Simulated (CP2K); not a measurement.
# C3H6OS (SMILES SCC1CO1) at GFN1-xTB

What is the energy change on altering one bond length of C3H6OS at GFN1-xTB? 

Program for the calculation: CP2K 2026.2.

4 further runs of the same task are left out: 4 set aside as unsound or not needed.

## Step 1: Starting point

C3H6OS: 11 atoms, total charge 0, spin state singlet. SMILES: `SCC1CO1`. The coordinates come from a GFN2-xTB relaxation. This is a higher conformer, about 13 kJ/mol above the lowest found by a separate search.

Bond lengths: S1–C2 1.827 Å, C2–C3 1.506 Å, C3–C4 1.465 Å, C3–O5 1.395 Å, C4–O5 1.398 Å, S1–H6 1.332 Å, C2–H7 1.089 Å, C2–H8 1.090 Å, C3–H9 1.088 Å, C4–H10 1.085 Å, C4–H11 1.084 Å. Some angles: S1–C2–C3 111.1°, C2–C3–C4 120.8°, C2–C3–O5 117.4°, C4–C3–O5 58.5°, C3–C4–O5 58.3°, C3–O5–C4 63.2°, S1–C2–H7 105.2°, S1–C2–H8 109.2°, C3–C2–H7 110.8°, C3–C2–H8 111.1°.

## Step 2: Energy and forces at GFN1-xTB

The input, qs.inp:

```
&FORCE_EVAL
   METHOD Quickstep
   &DFT
      CHARGE 0
      MULTIPLICITY 1
      ! Quickstep
      &QS
         METHOD XTB
         EPS_DEFAULT 1.0E-10
         &XTB
            GFN_TYPE 1
            CHECK_ATOMIC_CHARGES F
         &END XTB
      &END QS
      &POISSON
         PERIODIC NONE
         POISSON_SOLVER ANALYTIC
      &END POISSON
      ! SCF settings
      &SCF
         SCF_GUESS ATOMIC
         EPS_SCF 1.0E-06
         MAX_SCF 40
         &OT ON
            MINIMIZER CG
            PRECONDITIONER FULL_SINGLE_INVERSE
         &END OT
         &OUTER_SCF
            EPS_SCF 1.0E-06
            MAX_SCF 5
         &END OUTER_SCF
      &END SCF
      &PRINT
         &MOMENTS
            PERIODIC F
            REFERENCE COM
            MAX_MOMENT 1
         &END MOMENTS
         &MO_CUBES
            NLUMO 1
            NHOMO -1
            WRITE_CUBE F
         &END MO_CUBES
         &HIRSHFELD OFF
         &END HIRSHFELD
      &END PRINT
   &END DFT
   ! structure
   &SUBSYS
      ! vacuum box
      &CELL
         ABC [angstrom] 13.2 13.3 13.7
         PERIODIC NONE
      &END CELL
      &COORD
         SCALED T
         S    0.37854015   0.49793421   0.39010511
         C    0.44010152   0.43045677   0.48996058
         C    0.46901136   0.50111015   0.57125255
         C    0.56775682   0.55132444   0.57157737
         O    0.54649470   0.47077632   0.63391460
         H    0.45796742   0.55452293   0.36608540
         H    0.38431742   0.37586203   0.51496423
         H    0.50622197   0.39088233   0.46176861
         H    0.40550455   0.53898083   0.60602482
         H    0.62145985   0.53571466   0.51356569
         H    0.57583182   0.62413797   0.60618394
      &END COORD
   &END SUBSYS
   ! extra output
   &PRINT
      &FORCES ON
      &END FORCES
   &END PRINT
&END FORCE_EVAL

&GLOBAL
   PROJECT_NAME qs
   RUN_TYPE ENERGY_FORCE
   PRINT_LEVEL MEDIUM
&END GLOBAL
```

Command:

```bash
$ OMP_NUM_THREADS=1 cp2k.psmp qs.inp > qs.out
```

Standard output:

```text
CP2K| version string:                                       CP2K version 2026.2
[...]
 GLOBAL| Method name                                                        CP2K
[...]
 GLOBAL| Run type                                                   ENERGY_FORCE
[...]
                             - Atoms:                                         11
[...]
                             - Spherical basis functions:                     37
[...]
 Number of electrons:                                                         30
[...]
     1 OT CG       0.80E-01    0.0     0.08803477       -17.8040521926 -1.78E+01
[...]
    12 OT CG       0.90E-01    0.0     0.00000061       -17.9384444030 -5.62E-11
  *** SCF run converged in    12 steps ***
[...]
 TB_DIPOLE| Moment [Debye]         -0.07595801       1.52884891      -1.69814492
 TB_DIPOLE| Derivative [a.u.]       0.00000000       0.00000000       0.00000000
[...]
 ENERGY| Total FORCE_EVAL ( QS ) energy [hartree]            -17.938444402996240
 FORCES| Atomic forces [hartree/bohr]
 FORCES|   Atom     x               y               z               |f|
 FORCES|      1  1.60982389E-03 -4.94707219E-04  3.27491953E-03   3.68257602E-03
 FORCES|      2 -2.13724381E-03  1.35731569E-03 -7.65777156E-03   8.06545611E-03
 FORCES|      3 -7.26937348E-04  2.69874736E-03 -2.72208371E-03   3.90146318E-03
 FORCES|      4 -2.52993896E-03 -5.09770226E-04 -2.15302493E-03   3.36094826E-03
 FORCES|      5  2.12225171E-03 -3.05386991E-03  3.21069220E-03   4.91310677E-03
 FORCES|      6 -7.88545725E-04 -5.71493964E-04  3.50925450E-04   1.03516104E-03
 FORCES|      7  2.35261370E-04 -5.10470321E-04  8.98308759E-04   1.05966338E-03
 FORCES|      8  1.21328493E-03 -1.55471110E-03  2.26717827E-03   3.00487674E-03
 FORCES|      9 -1.90537085E-03  6.98831605E-04  1.81906368E-03   2.72539838E-03
 FORCES|     10  2.03266496E-03 -4.22228650E-04 -1.17928309E-03   2.38761648E-03
 FORCES|     11  8.74749834E-04  2.36235674E-03  1.89107540E-03   3.14993377E-03
 FORCES| Sum    -7.58507840E-16  1.22731686E-16 -4.15032592E-16
 FORCES| Total atomic force                                       8.73297923E-16
[...]
```

It took 1.2 s on 1 thread of Intel Xeon Platinum 8375C at 2.90GHz (Ice Lake), shared host; peak memory 0.2 GiB.

## Step 3: The distorted shape, same level

The input, qs.inp:

```
&GLOBAL
  PROJECT_NAME qs
  RUN_TYPE ENERGY_FORCE
  PRINT_LEVEL MEDIUM
&END

&FORCE_EVAL
  METHOD QUICKSTEP
  &DFT
    &QS
      METHOD XTB
      EPS_DEFAULT 1.0E-10
      &XTB
        GFN_TYPE 1
        CHECK_ATOMIC_CHARGES F
      &END
    &END
    &POISSON
      PERIODIC NONE
      POISSON_SOLVER ANALYTIC
    &END
    &SCF
      SCF_GUESS ATOMIC
      EPS_SCF 1.0E-06
      MAX_SCF 40
      &OT
        MINIMIZER CG
        PRECONDITIONER FULL_SINGLE_INVERSE
      &END
      &OUTER_SCF
        EPS_SCF 1.0E-06
        MAX_SCF 5
      &END
    &END
    &PRINT
      &MOMENTS
        PERIODIC F
        REFERENCE COM
        MAX_MOMENT 1
      &END
      &MO_CUBES
        NLUMO 1
        NHOMO -1
        WRITE_CUBE F
      &END
      &HIRSHFELD OFF
      &END
    &END
  &END
  &SUBSYS
    &CELL
      ABC 13.9 13.3 13.7
      PERIODIC NONE
    &END
    &COORD
      SCALED T
      S    0.35915824   0.49793421   0.39010511
      C    0.41761939   0.43045677   0.48996058
      C    0.44507335   0.50111015   0.57125255
      C    0.53884601   0.55132444   0.57157737
      O    0.51865464   0.47077632   0.63391460
      H    0.43458558   0.55452293   0.36608540
      H    0.36464457   0.37586203   0.51496423
      H    0.48041004   0.39088233   0.46176861
      H    0.38476471   0.53898083   0.60602482
      H    0.64084176   0.52010534   0.45555555
      H    0.54651435   0.62413797   0.60618394
    &END
  &END
  &PRINT
    &FORCES ON
    &END
  &END
&END
```

Command:

```bash
$ OMP_NUM_THREADS=1 cp2k.psmp -i qs.inp -o qs.out
```

Standard output:

```text
CP2K| version string:                                       CP2K version 2026.2
[...]
 GLOBAL| Method name                                                        CP2K
[...]
 GLOBAL| Run type                                                   ENERGY_FORCE
[...]
                             - Atoms:                                         11
[...]
                             - Spherical basis functions:                     37
[...]
 Number of electrons:                                                         30
[...]
     1 OT CG       0.80E-01    0.0     0.11287456       -17.6139303820 -1.76E+01
[...]
    17 OT CG       0.11E+00    0.0     0.00000065       -17.7856586918 -5.67E-11
  *** SCF run converged in    17 steps ***
[...]
 TB_DIPOLE| Moment [Debye]         -0.61256727       1.46158573      -1.14611011
 TB_DIPOLE| Derivative [a.u.]       0.00000000       0.00000000       0.00000000
[...]
 ENERGY| Total FORCE_EVAL ( QS ) energy [hartree]            -17.785658691822952
 FORCES| Atomic forces [hartree/bohr]
 FORCES|   Atom     x               y               z               |f|
 FORCES|      1  1.87771181E-03 -2.83369657E-04  3.73100866E-03   4.18646935E-03
 FORCES|      2 -2.56024603E-03  8.97059577E-04 -7.76352090E-03   8.22385752E-03
 FORCES|      3 -8.71627699E-04  3.91671289E-03 -1.62341309E-02   1.67226607E-02
 FORCES|      4  1.43809319E-02 -2.86451127E-02 -1.79242146E-02   3.67237137E-02
 FORCES|      5  1.81258115E-02  1.43184418E-02 -7.24932054E-03   2.42098217E-02
 FORCES|      6 -5.88373439E-04 -8.15946915E-04  5.52277945E-04   1.14759034E-03
 FORCES|      7  1.75768868E-04 -5.59207333E-04  9.00683343E-04   1.07463390E-03
 FORCES|      8  1.69113410E-03 -8.76756224E-04  2.45880196E-03   3.11036061E-03
 FORCES|      9 -2.55306409E-03  1.08430904E-03  1.82925119E-03   3.32265289E-03
 FORCES|     10 -4.04092960E-02  1.16881414E-02  4.45977201E-02   6.13064474E-02
 FORCES|     11  1.07312491E-02 -7.24271806E-04 -4.89855636E-03   1.18186349E-02
 FORCES| Sum    -2.08166817E-17  4.53196508E-17 -5.67254577E-16
 FORCES| Total atomic force                                       5.69442675E-16
[...]
```

Run time: 1.3 s. Hardware: 1 thread of Intel Xeon Platinum 8375C at 2.90GHz (Ice Lake), shared host; peak memory 0.19 GiB.

## Step 4: Results

At GFN1-xTB:

| quantity | value |
| --- | --- |
| first shape: total energy | -17.93844 Eh |
| first shape: dipole moment (from atomic charges alone) | 2.29 D |
| first shape: HOMO energy | -11.15 eV |
| first shape: dispersion energy | -9.67 kJ/mol |
| first shape: largest force on an atom | 0.415 eV/Å |
| distorted shape: total energy | -17.78566 Eh |
| distorted shape: dipole moment (from atomic charges alone) | 1.96 D |
| distorted shape: HOMO energy | -11.20 eV |
| distorted shape: dispersion energy | -10.43 kJ/mol |
| distorted shape: largest force on an atom | 3.153 eV/Å |
| energy change with the C4–H10 bond stretched from 1.085 to 2.170 Å | 4.158 eV |

In words: One bond (distorted shape) is far stretched, which a spin-restricted single reference describes badly. With the C4–H10 bond stretched from 1.085 to 2.170 Å the energy rises by 4.16 eV (96 kcal/mol). The first shape isn't relaxed at this level, so the change isn't measured from a minimum. A restricted reference can't describe the breaking bond well at this length. The largest force (first shape) is 0.41 eV/Å: the shape isn't a stationary point for this species at this level. The dipole (first shape) comes from point charges on the atoms alone, without atomic dipoles, so it is partial. The dipole (distorted shape) comes from point charges on the atoms alone, without atomic dipoles, so it is partial.
